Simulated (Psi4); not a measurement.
# H3NO (hydroxylamine) at SVWN5/def2-TZVPP, part 2 of 2

Psi4 1.11. Earlier steps stand in the parts before.

### Step 3. The doublet cation: a single-point energy at USVWN5/def2-TZVPP

Input file calc.py:

```python
import psi4

psi4.set_memory(2200000000)
psi4.set_num_threads(1)
psi4.set_output_file('h3no.out', False)

geom = psi4.geometry("""
1 2
N     -0.31203158    -0.68273915    -0.60692334
O      0.68872958     1.25863319     0.96009425
H     -0.30743954    -2.24881188     0.50412224
H     -2.15740583    -0.20756752    -0.84321469
H      2.08816626     1.88046647    -0.01405956
units bohr
symmetry c1
no_reorient
no_com
""")

options = {'basis': 'def2-TZVPP', 'reference': 'uks', 'puream': True, 'e_convergence': 1e-09, 'd_convergence': 1e-08, 'scf_type': 'pk', 'dft_radial_points': 99, 'dft_spherical_points': 590, 'maxiter': 100}
psi4.set_options(options)

result, w = psi4.energy('scf', dft_functional={"name": "SVWN5", "x_functionals": {"LDA_X": {}}, "c_functionals": {"LDA_C_VWN": {}}}, return_wfn=True)
print('E =', round(result, 9))
for k, v in sorted(psi4.core.scalar_variables().items()):
    print(f'{k:45s} {v:18.10f}')
```

Command:

```sh
$ python calc.py
```

h3no.out:

```text
Psi4 1.11 release

   => Loading Basis Set <=

    Name: DEF2-TZVPP
    Role: ORBITAL
    Keyword: BASIS

         ---------------------------------------------------------
                                   SCF
                              UKS Reference
                        1 Threads,   2098 MiB Core
         ---------------------------------------------------------

  ==> Geometry <==

    Molecular point group: c1
    Full point group: C1

    Geometry (in Bohr), charge = 1, multiplicity = 2:

       Center              X                  Y                   Z               Mass
    ------------   -----------------  -----------------  -----------------  -----------------
         N           -0.312031580000    -0.682739150000    -0.606923340000    14.003074004430
         O            0.688729580000     1.258633190000     0.960094250000    15.994914619570
         H           -0.307439540000    -2.248811880000     0.504122240000     1.007825032230
         H           -2.157405830000    -0.207567520000    -0.843214690000     1.007825032230
         H            2.088166260000     1.880466470000    -0.014059560000     1.007825032230

  Running in c1 symmetry.

  Rotational constants: A =      6.47468  B =      0.80441  C =      0.80248 [cm^-1]
  Rotational constants: A = 194105.93586  B =  24115.72877  C =  24057.73265 [MHz]
  Nuclear repulsion =   39.593666455499566

  Charge       = 1
  Multiplicity = 2
  Electrons    = 17
  Nalpha       = 9
  Nbeta        = 8

  ==> Algorithm <==

  SCF Algorithm Type is PK.
  DIIS enabled.
  MOM disabled.
  Fractional occupation disabled.
  Guess Type is SAD.
  Energy threshold   = 1.00e-09
  Density threshold  = 1.00e-08
  Integral threshold = 1.00e-12

  ==> Primary Basis <==

  Basis Set: DEF2-TZVPP
    Blend: DEF2-TZVPP
    Number of shells: 40
    Number of basis functions: 104
    Number of Cartesian functions: 117
    Spherical Harmonics?: true
    Max angular momentum: 3

  ==> DFT Potential <==

   => LibXC <=

    Version 7.1.2

   => Composite Functional: SVWN5 <=

    Slater exchange
    Vosko, Wilk & Nusair (VWN5)

    Deriv               =              1
    GGA                 =          FALSE
    Meta                =          FALSE

    Exchange Hybrid     =          FALSE
    MP2 Hybrid          =          FALSE

   => Exchange Functionals <=

    1.0000         XC_LDA_X

   => Correlation Functionals <=

    1.0000     XC_LDA_C_VWN

   => LibXC Density Thresholds  <==

    XC_LDA_C_VWN:  1.00E-15
    XC_LDA_X:  1.00E-15

   => Molecular Quadrature <=

    Radial Scheme          =       TREUTLER
    Pruning Scheme         =           NONE
    Nuclear Scheme         =       TREUTLER

    Blocking Scheme        =         OCTREE
    BS radius alpha        =              1
    Pruning alpha          =              1
    Radial Points          =             99
    Spherical Points       =            590
    Total Points           =         281110
    Total Blocks           =           2091
    Max Points             =            256
    Max Functions          =            103
    Weights Tolerance      =       1.00E-15

  ==> Integral Setup <==

  Using in-core PK algorithm.
   Calculation information:
      Number of atoms:                   5
      Number of AO shells:              40
      Number of primitives:             64
      Number of atomic orbitals:       117
      Number of basis functions:       104

      Integral cutoff                 1.00e-12
      Number of threads:                 1

  Performing in-core PK
  Using 29817060 doubles for integral storage.
  We computed 334171 shell quartets total.
  Whereas there are 336610 unique shell quartets.

  ==> DiskJK: Disk-Based J/K Matrices <==

    J tasked:                  Yes
    K tasked:                   No
    wK tasked:                  No
    Memory [MiB]:             1379
    Schwarz Cutoff:          1E-12

  Cached 100.0% of DFT collocation blocks in 0.189 [GiB].

  Minimum eigenvalue in the overlap matrix is 1.0088309556E-03.
  Reciprocal condition number of the overlap matrix is 1.5386511475E-04.
    Using symmetric orthogonalization.

  ==> Pre-Iterations <==

  SCF Guess: Superposition of Atomic Densities via on-the-fly atomic UHF (no occupation information).

   -------------------------
    Irrep   Nso     Nmo
   -------------------------
     A        104     104
   -------------------------
    Total     104     104
   -------------------------

  ==> Iterations <==

                        Total Energy        Delta E     RMS |[F,P]|

   @UKS iter SAD:  -130.42512250055802   -1.30425e+02   0.00000e+00
   @UKS iter   1:  -130.32344824061411    1.01674e-01   4.20604e-03 DIIS/ADIIS
   @UKS iter   2:  -130.06830986825392    2.55138e-01   8.06150e-03 DIIS/ADIIS
   @UKS iter   3:  -130.26682274551908   -1.98513e-01   5.20483e-03 DIIS/ADIIS
   @UKS iter   4:  -130.38378852288346   -1.16966e-01   1.15362e-03 DIIS/ADIIS
   @UKS iter   5:  -130.38899002630581   -5.20150e-03   4.52626e-04 DIIS/ADIIS
   @UKS iter   6:  -130.38984824732094   -8.58221e-04   5.95482e-05 DIIS
   @UKS iter   7:  -130.38985932611035   -1.10788e-05   2.96708e-05 DIIS
   @UKS iter   8:  -130.38986373530213   -4.40919e-06   4.06728e-06 DIIS
   @UKS iter   9:  -130.38986381852041   -8.32183e-08   5.11732e-07 DIIS
   @UKS iter  10:  -130.38986381967680   -1.15639e-09   2.44070e-07 DIIS
   @UKS iter  11:  -130.38986381998922   -3.12411e-10   8.55895e-08 DIIS
   @UKS iter  12:  -130.38986382002125   -3.20313e-11   3.09989e-08 DIIS
   @UKS iter  13:  -130.38986382002489   -3.63798e-12   1.27186e-08 DIIS
   @UKS iter  14:  -130.38986382002568   -7.95808e-13   1.13531e-09 DIIS
  Energy and wave function converged.

  ==> Post-Iterations <==

   Electrons on quadrature grid:
      Nalpha   =    9.0000000112 ; deviation = 1.123e-08
      Nbeta    =    8.0000000072 ; deviation = 7.159e-09
      Ntotal   =   17.0000000184 ; deviation = 1.839e-08

   @Spin Contamination Metric:   1.774009417E-03
   @S^2 Expected:                7.500000000E-01
   @S^2 Observed:                7.517740094E-01
   @S   Expected:                5.000000000E-01
   @S   Observed:                5.000000000E-01

    Orbital Energies [Eh]
    ---------------------

    Alpha Occupied:

       1A    -18.991902     2A    -14.321633     3A     -1.329648
       4A     -1.094597     5A     -0.814872     6A     -0.814790
       7A     -0.763842     8A     -0.623512     9A     -0.579918

    Alpha Virtual:

      10A     -0.304742    11A     -0.236967    12A     -0.191260
      13A     -0.179494    14A      0.002126    15A      0.015150
      16A      0.024887    17A      0.083243    18A      0.099153
      19A      0.147268    20A      0.159991    21A      0.176103
      22A      0.194676    23A      0.268157    24A      0.298684
      25A      0.318627    26A      0.370027    27A      0.462060
      28A      0.582073    29A      0.664292    30A      0.701874
      31A      0.844347    32A      0.849881    33A      0.913240
      34A      0.918344    35A      0.985891    36A      1.080134
      37A      1.083144    38A      1.121224    39A      1.377281
      40A      1.444967    41A      1.500248    42A      1.506098
      43A      1.530589    44A      1.688484    45A      1.743242
      46A      1.845652    47A      1.911920    48A      2.121023
      49A      2.139435    50A      2.260661    51A      2.392349
      52A      2.533090    53A      2.625152    54A      2.656556
      55A      2.782607    56A      2.836937    57A      2.859371
      58A      2.900886    59A      2.914510    60A      2.935322
      61A      2.993868    62A      3.127185    63A      3.193648
      64A      3.243685    65A      3.340963    66A      3.427023
      67A      3.445721    68A      3.503369    69A      3.520827
      70A      3.559782    71A      3.678625    72A      3.762378
      73A      3.842922    74A      3.847748    75A      3.900345
      76A      4.005567    77A      4.149513    78A      4.185716
      79A      4.255321    80A      4.420125    81A      4.498281
      82A      4.620093    83A      4.713300    84A      4.894945
      85A      4.936953    86A      4.951467    87A      5.159159
      88A      5.373998    89A      5.376001    90A      5.418332
      91A      5.542965    92A      5.923548    93A      5.950184
      94A      5.975819    95A      6.030896    96A      6.163693
      97A      6.228224    98A      6.264468    99A      6.326418
     100A      6.672785   101A      6.857471   102A      7.155945
     103A     31.607880   104A     43.235202

    Beta Occupied:

       1A    -18.984783     2A    -14.304034     3A     -1.313805
       4A     -1.070771     5A     -0.798829     6A     -0.798731
       7A     -0.726781     8A     -0.570782

    Beta Virtual:

       9A     -0.561693    10A     -0.284178    11A     -0.230055
      12A     -0.183831    13A     -0.170109    14A      0.018320
      15A      0.023073    16A      0.038300    17A      0.093406
      18A      0.109709    19A      0.152047    20A      0.169591
      21A      0.182433    22A      0.203762    23A      0.274830
      24A      0.303292    25A      0.323492    26A      0.379609
      27A      0.467669    28A      0.594032    29A      0.669036
      30A      0.709150    31A      0.854096    32A      0.859128
      33A      0.925815    34A      0.929019    35A      1.004123
      36A      1.099579    37A      1.105181    38A      1.139416
      39A      1.385851    40A      1.461871    41A      1.517034
      42A      1.536722    43A      1.541079    44A      1.716320
      45A      1.756081    46A      1.861649    47A      1.929378
      48A      2.137558    49A      2.148993    50A      2.284017
      51A      2.413120    52A      2.550345    53A      2.636442
      54A      2.674159    55A      2.793703    56A      2.846894
      57A      2.873765    58A      2.908714    59A      2.925126
      60A      2.945426    61A      3.008897    62A      3.140088
      63A      3.201354    64A      3.251804    65A      3.358777
      66A      3.439133    67A      3.455857    68A      3.512772
      69A      3.529533    70A      3.572153    71A      3.688555
      72A      3.779839    73A      3.852273    74A      3.865219
      75A      3.918286    76A      4.040349    77A      4.173202
      78A      4.226386    79A      4.296954    80A      4.448975
      81A      4.519398    82A      4.641875    83A      4.729711
      84A      4.909641    85A      4.954471    86A      4.987437
      87A      5.181270    88A      5.396640    89A      5.400882
      90A      5.441783    91A      5.562853    92A      5.942603
      93A      5.970884    94A      5.995454    95A      6.047697
      96A      6.176626    97A      6.252554    98A      6.280853
      99A      6.343081   100A      6.691190   101A      6.879861
     102A      7.176477   103A     31.632897   104A     43.244939

    Final Occupation by Irrep:
              A
    DOCC [     8 ]
    SOCC [     1 ]
    NA   [     9 ]
    NB   [     8 ]

  @UKS Final Energy:  -130.38986382002568

   => Energetics <=

    Nuclear Repulsion Energy =             39.5936664554995659
    One-Electron Energy =                -251.7027174381242673
    Two-Electron Energy =                  96.8955778009327275
    DFT Exchange-Correlation Energy =     -15.1763906383337019
    Empirical Dispersion Energy =           0.0000000000000000
    VV10 Nonlocal Energy =                  0.0000000000000000
    Total Energy =                       -130.3898638200256812

  UHF NO Occupations:
  HONO-2 :    7  A 1.9997781
  HONO-1 :    8  A 1.9996392
  HONO-0 :    9  A 1.0000000
  LUNO+0 :   10  A 0.0003608
  LUNO+1 :   11  A 0.0002219
  LUNO+2 :   12  A 0.0001601
  LUNO+3 :   13  A 0.0001138

Computation Completed

Properties will be evaluated at   0.000000,   0.000000,   0.000000 [a0]

Properties computed using the SCF density matrix

 Multipole Moments:

 ------------------------------------------------------------------------------------
     Multipole            Electronic (a.u.)      Nuclear  (a.u.)        Total (a.u.)
 ------------------------------------------------------------------------------------

 L = 1.  Multiply by 2.5417464519 to convert [e a0] to [Debye]
 Dipole X            :         -3.0203472            2.9489365           -0.0714107
 Dipole Y            :         -4.9854681            4.7139785           -0.2714896
 Dipole Z            :         -3.3892584            3.0791386           -0.3101198
 Magnitude           :                                                    0.4183065

 ------------------------------------------------------------------------------------

	total time  =         11 seconds =       0.18 minutes
```

Standard output:

```text
E = -130.38986382
CURRENT ENERGY                                   -130.3898638200
CURRENT REFERENCE ENERGY                         -130.3898638200
DD SOLVATION ENERGY                                 0.0000000000
DFT FUNCTIONAL TOTAL ENERGY                      -130.3898638200
DFT TOTAL ENERGY                                 -130.3898638200
DFT VV10 ENERGY                                     0.0000000000
DFT XC ENERGY                                     -15.1763906383
GRID ELECTRONS ALPHA                                9.0000000112
GRID ELECTRONS BETA                                 8.0000000072
GRID ELECTRONS TOTAL                               17.0000000184
NUCLEAR REPULSION ENERGY                           39.5936664555
ONE-ELECTRON ENERGY                              -251.7027174381
PCM POLARIZATION ENERGY                             0.0000000000
PE ENERGY                                           0.0000000000
SCF ITERATION ENERGY                             -130.3898638200
SCF ITERATIONS                                     14.0000000000
SCF TOTAL ENERGY                                 -130.3898638200
TWO-ELECTRON ENERGY                                96.8955778009
XC GRID RADIAL POINTS                              99.0000000000
XC GRID SPHERICAL POINTS                          590.0000000000
XC GRID TOTAL POINTS                           281110.0000000000
```

It took 13 s on 1 thread of Intel Xeon 6975P-C (Granite Rapids), shared host; peak memory 0.64 GiB.

### Step 4. Outcome

What follows sums up all 2 parts.

Level: SVWN5/def2-TZVPP.

| quantity | value |
| --- | --- |
| singlet H3NO: total energy | -130.77883 Eh |
| singlet H3NO: dipole moment | 0.54 D |
| singlet H3NO: HOMO energy | -5.92 eV |
| singlet H3NO: LUMO energy | 0.27 eV |
| singlet H3NO: HOMO–LUMO gap | 6.18 eV |
| singlet H3NO: largest force on an atom | 0.561 eV/Å |
| doublet cation: total energy | -130.38986 Eh |
| doublet cation: HOMO energy (highest over α and β) | -15.53 eV |
| doublet cation: LUMO energy (lowest over α and β) | -15.28 eV |
| doublet cation: ⟨S²⟩ | 0.752 |
| vertical ionisation energy (to the doublet cation) | 10.584 eV |

The vertical ionisation energy comes to 10.58 eV (244 kcal/mol). The largest force (singlet H3NO) is 0.56 eV/Å: the shape isn't a stationary point for this species at this level. −ε(HOMO) before ionisation, 5.92 eV, is 4.67 eV below this ionisation energy. Mulliken charges (singlet H3NO) run from -0.30 on O2 to +0.22 on H5; they depend strongly on the basis.
